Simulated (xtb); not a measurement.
xtb input (GFN-FF):

```bash
xtb mol.xyz --gfnff --opt tight --chrg 0 --uhf 0
```
mol.xyz:
```
9

C      0.00475777     1.17087239    -0.20055261
O      0.00676578     0.00281714     0.58815258
C     -0.00924088    -1.17273907    -0.18916610
H      0.01767393     2.02306383     0.47733101
H      0.88820494     1.21755678    -0.85148048
H     -0.89276548     1.22829401    -0.83104462
H     -0.00646616    -2.01839712     0.49696657
H     -0.90742261    -1.22555867    -0.81912250
H      0.87354780    -1.23629589    -0.83955836
```

Output:

```
           -------------------------------------------------
          |                Calculation Setup                |
           -------------------------------------------------

          ==================== Thresholds ====================
          CN  :   150.00000
          rep :   500.00000
          disp:  2500.00000
          HB1 :   250.00000
          HB2 :   450.00000

          Pauling EN used:
          Z : 1  EN :  2.20
          Z : 6  EN :  2.55
          Z : 8  EN :  3.44
          electric field strengths (au): 0.000

           -------------------------------------------------
          |           Force Field Initialization            |
           -------------------------------------------------

          distances ...
          ----------------------------------------
          generating topology and atomic info file ...
          pair mat ...
          computing topology distances matrix with Floyd-Warshall algo ...
          making topology EEQ charges ...
          #fragments for EEQ constrain: 1
          ----------------------------------------
          generating topology and atomic info file ...
          pair mat ...
          computing topology distances matrix with Floyd-Warshall algo ...
          making topology EEQ charges ...
          #fragments for EEQ constrain: 1
          rings ...
          # BATM   30
          # H in HB   0

  atom   neighbors  erfCN metchar sp-hybrid imet pi  qest     coordinates
    1  C       4    3.50   0.00         3    0    0   0.040    0.008991    2.212628   -0.378990
    2  O       2    1.91   0.00         3    0    0  -0.348    0.012785    0.005324    1.111447
    3  C       4    3.50   0.00         3    0    0   0.040   -0.017463   -2.216156   -0.357472
    4  H       1    0.97   0.00         0    0    0   0.045    0.033399    3.823037    0.902025
    5  H       1    0.97   0.01         0    0    0   0.045    1.678464    2.300849   -1.609065
    6  H       1    0.97   0.01         0    0    0   0.045   -1.687082    2.321139   -1.570447
    7  H       1    0.97   0.00         0    0    0   0.045   -0.012219   -3.814218    0.939131
    8  H       1    0.97   0.01         0    0    0   0.045   -1.714780   -2.315970   -1.547917
    9  H       1    0.97   0.01         0    0    0   0.045    1.650766   -2.336261   -1.586535

          #atoms :   9
          #bonds :   8
          #angl  :   13
          #tors  :   6
          #nmol  :   1
          #optfrag :   1
           -------------------------------------------------
          |                   G F N - F F                   |
          |          A general generic force-field          |
          |                  Version 1.0.3                  |
           -------------------------------------------------
[...]
 optimization log               ...        0 min,  0.000 sec ( 15.963%)
 hessian update                 ...        0 min,  0.000 sec (  0.940%)
 rational function              ...        0 min,  0.001 sec ( 18.837%)

================
 final structure:
================
9
 xtb: 6.7.1
C            0.00472900810518        1.17090515510447       -0.20307671208381
O            0.00671085359597        0.00278150289978        0.58338443682384
C           -0.00927069863792       -1.17279375820154       -0.19173623547704
H            0.01754451088947        2.03800602510911        0.45820129223391
H            0.89037811742250        1.19118392186340       -0.83940269911850
H           -0.89497874547839        1.20194758473605       -0.81891651331657
H           -0.00677559477201       -2.03351618717919        0.47794324710960
H           -0.90939237159916       -1.19906814906048       -0.80719173251050
H            0.87611001047435       -1.20983269527160       -0.82767959366093

 Bond Distances (Angstroems)
 ---------------------------
C1-O2=1.4082         C1-H4=1.0906         C1-H5=1.0907         C1-H6=1.0907         O2-C1=1.4082         O2-C3=1.4082
C3-O2=1.4082         C3-H7=1.0906         C3-H8=1.0907         C3-H9=1.0907         H4-C1=1.0906         H5-C1=1.0907
H6-C1=1.0907         H7-C3=1.0906         H8-C3=1.0907         H9-C3=1.0907
 C  H  Rav=1.0907 sigma=0.0001  Rmin=1.0906  Rmax=1.0907     6
 O  C  Rav=1.4082 sigma=0.0000  Rmin=1.4082  Rmax=1.4082     2

 selected bond angles (degree)
 --------------------
H4-C1-O2=108.72                H5-C1-O2=109.88                H5-C1-H4=109.23                H6-C1-O2=109.88
H6-C1-H4=109.23                H6-C1-H5=109.87                C3-O2-C1=112.65                H7-C3-O2=108.71
H8-C3-O2=109.88                H8-C3-H7=109.23                H9-C3-O2=109.88                H9-C3-H7=109.23
H9-C3-H8=109.88

 selected dihedral angles (degree)
 ---------------------------------
C3-O2-C1-H4=180.00            C3-O2-C1-H5=299.50            C3-O2-C1-H6= 60.50            H7-C3-O2-C1=180.00
H8-C3-O2-C1=299.49            H9-C3-O2-C1= 60.51
           -------------------------------------------------
          |                Final Singlepoint                |
           -------------------------------------------------
         :::::::::::::::::::::::::::::::::::::::::::::::::::::
         ::                     SUMMARY                     ::
         :::::::::::::::::::::::::::::::::::::::::::::::::::::
         :: total energy              -1.209538309037 Eh    ::
         :: gradient norm              0.000085525899 Eh/a0 ::
         ::.................................................::
         :: bond energy               -1.219382696107 Eh    ::
         :: angle energy               0.002166052533 Eh    ::
         :: torsion energy             0.000000374114 Eh    ::
         :: repulsion energy           0.056313117175 Eh    ::
         :: electrostat energy        -0.046078771270 Eh    ::
         :: dispersion energy         -0.002407391798 Eh    ::
         :: HB energy                  0.000000000000 Eh    ::
         :: XB energy                  0.000000000000 Eh    ::
         :: bonded atm energy         -0.000148993686 Eh    ::
         :: external energy            0.000000000000 Eh    ::
         :: add. restraining           0.000000000000 Eh    ::
         :: total charge              -0.000000000000 e     ::
         :::::::::::::::::::::::::::::::::::::::::::::::::::::

           -------------------------------------------------
          |                Property Printout                |
           -------------------------------------------------

molecular dipole:
                 x           y           z       tot (Debye)
 q only:       -0.007      -0.003      -0.620       1.575
           -------------------------------------------------
          |                Geometry Summary                 |
           -------------------------------------------------

      molecular mass/u    :       46.0685212
   center of mass at/Å    :        0.0005533       0.0002268       0.0481033
  moments of inertia/u·Å² :        0.1266425E+02   0.5036857E+02   0.5660559E+02
rotational constants/cm⁻¹ :        0.1331120E+01   0.3346856E+00   0.2978086E+00

 * 8 selected distances

     #   Z          #   Z                                           value/Å
     1   6 C        2   8 O                                       1.4082039
     2   8 O        3   6 C                                       1.4082063 (max)
     1   6 C        4   1 H                                       1.0905581 (min)
     1   6 C        5   1 H                                       1.0907321
     1   6 C        6   1 H                                       1.0907321
     3   6 C        7   1 H                                       1.0905596
     3   6 C        8   1 H                                       1.0907314
     3   6 C        9   1 H                                       1.0907314
Note: The following floating-point exceptions are signalling: IEEE_UNDERFLOW_FLAG IEEE_DENORMAL
normal termination of xtb

 * 2 distinct bonds (by element types)

   Z      Z             #   av. dist./Å        max./Å        min./Å
   1 H    6 C           6     1.0906741     1.0907321     1.0905581
   6 C    8 O           2     1.4082051     1.4082063     1.4082039

optimized geometry written to: xtbopt.xyz

           -------------------------------------------------
          | TOTAL ENERGY               -1.209538309037 Eh   |
          | GRADIENT NORM               0.000085525899 Eh/α |
           -------------------------------------------------
########################################################################
[WARNING] Runtime exception occurred
-1- gfnff_setup: Could not read topology file.
########################################################################

------------------------------------------------------------------------
------------------------------------------------------------------------
 total:
 SCF:
 ANC optimizer:
```
